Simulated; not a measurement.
# Structure relaxation of YPb₃

All numbers below come from DFT PBE, scalar-relativistic, plane waves, PAW. Cutoff 420 eV, Γ-centred k mesh, Gaussian smearing, no spin polarisation in the final step.

The start puts YPb₃ on the anti-Na3As structure type (P6_3/mmc, No. 194), with Y in place of As, Pb in place of Na, at a guessed volume.

```
Y Pb
1.0
     5.42537    0.00000    0.00000
    -2.71268    4.69850    0.00000
     0.00000    0.00000    9.47825
Y Pb
2 6
Direct
  0.33333 0.66667 0.25000
  0.66667 0.33333 0.75000
  0.00000 0.00000 0.25000
  0.00000 0.00000 0.75000
  0.33333 0.66667 0.58330
  0.66667 0.33333 0.08330
  0.33333 0.66667 0.91670
  0.66667 0.33333 0.41670
```

Cell and atoms relax at zero pressure; the relaxation can't lower the symmetry of the start.

Energies over the elements count from the elements' standard structures at the same level, with no empirical corrections.

Problem. Describe the relaxed structure.

Solution. It keeps P6_3/mmc (No. 194). The result has the Na3As structure. Conventional cell: a = 5.354 Å, c = 10.409 Å. Around Y lie 3 Pb at 3.09 Å, 2 Pb at 3.35 Å and 6 Pb at 3.61 Å; Pb on Wyckoff site b (2 atoms of the primitive cell) has 3 Y at 3.09 Å and 6 Pb at 3.61 Å; around Pb on Wyckoff site f (4 atoms of the primitive cell) lie 1 Y at 3.35 Å, 7 Pb at 3.43–3.71 Å and 3 Y at 3.61 Å.

```cif
data_structure
_symmetry_space_group_name_H-M 'P6_3/mmc'
_symmetry_Int_Tables_number 194
_cell_length_a 5.3543
_cell_length_b 5.3543
_cell_length_c 10.4094
_cell_angle_alpha 90.000
_cell_angle_beta 90.000
_cell_angle_gamma 120.000
_cell_volume 258.44
loop_
_atom_site_label
_atom_site_type_symbol
_atom_site_symmetry_multiplicity
_atom_site_Wyckoff_symbol
_atom_site_fract_x
_atom_site_fract_y
_atom_site_fract_z
_atom_site_occupancy
Y1 Y 2 c 0.33333 0.66667 0.25000 1
Pb1 Pb 2 b 0.00000 0.00000 0.25000 1
Pb2 Pb 4 f 0.33333 0.66667 0.57164 1
```

Problem. What are its volume, energy, density and gap?

Solution. The volume per atom is 32.31 Å³, the density is 9.13 g/cm³ and the energy over the elements is -0.08 eV/atom. The gap on the 12×12×4 mesh is 0 eV (a metal).

The final run used a 12×12×4 mesh on its 8-atom cell and 0.10 eV smearing. For metals, differences of a few meV/atom aren't resolved. Spin–orbit coupling is left out. Symmetry constrained the relaxation, so the result can be a saddle point. The steps took roughly 7 core-minutes in all.